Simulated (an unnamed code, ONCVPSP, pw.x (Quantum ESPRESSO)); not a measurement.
**From atom to crystal: ONCV potential for Cm (Z = 96)**

Cm, optimised norm-conserving Vanderbilt (ONCV), made with ONCVPSP 4.0.1 (PBE, scalar-relativistic). Core [Xe] 4f14 5d10, reference 5f7 6s2 6p6 6d1 7s1.5 7p0.5. Waves: 6s+7s: rc 2.05 bohr, ncon 3, nbas 7, qcut 6.4 1/bohr, 2 projectors; 6p+7p: rc 2.45 bohr, ncon 3, nbas 6, qcut 4.5 1/bohr, 2 projectors; 6d: rc 2.55 bohr, ncon 4, nbas 8, qcut 4.1 1/bohr, 2 projectors, debl 1.8 Ha; 5f: rc 1.65 bohr, ncon 5, nbas 10, qcut 11.9 1/bohr, 2 projectors, debl 3.9 Ha. Local part: polynomial inside 1.65 bohr (lpopt 5, dvloc0 0 Ha). Core correction: none.

Atomic tests: cutoffs needed: 52 Ha and 58 Ha (the cutoffs (Ha) at which the residual kinetic energy of the hardest occupied pseudo-wave falls to 1 and 0.1 mHa per electron); ghost test: no bound ghost flagged; GHOST(+) flagged for s at 75.0 eV, s at 81.3 eV; largest excitation error: -79 meV (all-electron minus pseudo) for 5f7 6s1 6p6 6d1 7s2 7p0, out of 4 test configurations.

Crystal test: fcc Cm in pw.x 7.5, no spin, 12³ k-points, Fermi–Dirac smearing 0.01 Ry, cutoffs 135/540 Ry. The lattice is a test structure that the element need not adopt, and mesh and smearing are coarse. Spin polarisation and strong correlation are left out, which matters for this element.

pw.x input:

```
&control
  calculation='scf', prefix='x', pseudo_dir='./', outdir='./tmp', tstress=.true., disk_io='none'
/
&system
  ibrav=0, nat=1, ntyp=1, ecutwfc=135, ecutrho=540, nbnd=17,
  occupations='smearing', smearing='fd', degauss=0.01
/
&electrons
  conv_thr=1e-09, mixing_beta=0.4, electron_maxstep=70
/
ATOMIC_SPECIES
Cm 1.0 Cm.UPF
CELL_PARAMETERS angstrom
  0.00000000 2.46547199 2.46547199
  2.46547199 0.00000000 2.46547199
  2.46547199 2.46547199 0.00000000
ATOMIC_POSITIONS crystal
Cm 0.0000 0.0000 0.0000
K_POINTS automatic
12 12 12 0 0 0
```

```bash
pw.x < Cm.scf.in > Cm.scf.out
```

How does the run end?

It converges; the pressure is -11.06 GPa against -11.93 GPa from all-electron LAPW.  The log shows:

```
     scf convergence threshold =      1.0E-09
     Exchange-correlation= PBE
     number of k points=    72  Fermi-Dirac smearing, width (Ry)=  0.0100
     iteration #  1     ecut=   135.00 Ry     beta= 0.40
     total energy              =    -192.76796234 Ry
     estimated scf accuracy    <       0.00564123 Ry
     iteration #  2     ecut=   135.00 Ry     beta= 0.40
     total energy              =    -192.76796194 Ry
     estimated scf accuracy    <       0.02415909 Ry
     iteration #  3     ecut=   135.00 Ry     beta= 0.40
     total energy              =    -192.77076662 Ry
     estimated scf accuracy    <       0.00089441 Ry
     iteration #  4     ecut=   135.00 Ry     beta= 0.40
     total energy              =    -192.76638378 Ry
     estimated scf accuracy    <       0.00102308 Ry
     [... 4 iterations left out ...]
     iteration #  9     ecut=   135.00 Ry     beta= 0.40
     total energy              =    -192.76843240 Ry
     estimated scf accuracy    <       0.00000052 Ry
     iteration # 10     ecut=   135.00 Ry     beta= 0.40
     total energy              =    -192.76843081 Ry
     estimated scf accuracy    <       0.00000044 Ry
     iteration # 11     ecut=   135.00 Ry     beta= 0.40
     total energy              =    -192.76843181 Ry
     estimated scf accuracy    <       0.00000002 Ry
     iteration # 12     ecut=   135.00 Ry     beta= 0.40
     the Fermi energy is    15.4704 ev
!    total energy              =    -192.76843186 Ry
     estimated scf accuracy    <          5.8E-10 Ry
     smearing contrib. (-TS)   =      -0.06284201 Ry
     The total energy is F=E-TS. E is the sum of the following terms:
     one-electron contribution =     -56.38595133 Ry
     hartree contribution      =      43.73480206 Ry
     xc contribution           =     -20.63460754 Ry
     ewald contribution        =    -159.41983304 Ry
     convergence has been achieved in  12 iterations
          total   stress  (Ry/bohr**3)                   (kbar)     P=     -110.63
     Message from routine punch:
     Nothing written, as per user request (disk_io='none')
```

Cost: one of the runs behind this, made with ONCVPSP, took 9.8 s on one thread of Intel Xeon Platinum 8488C. Launch command: `oncvpsp.x < Cm.dat > Cm.out`. The machine was shared with other jobs.
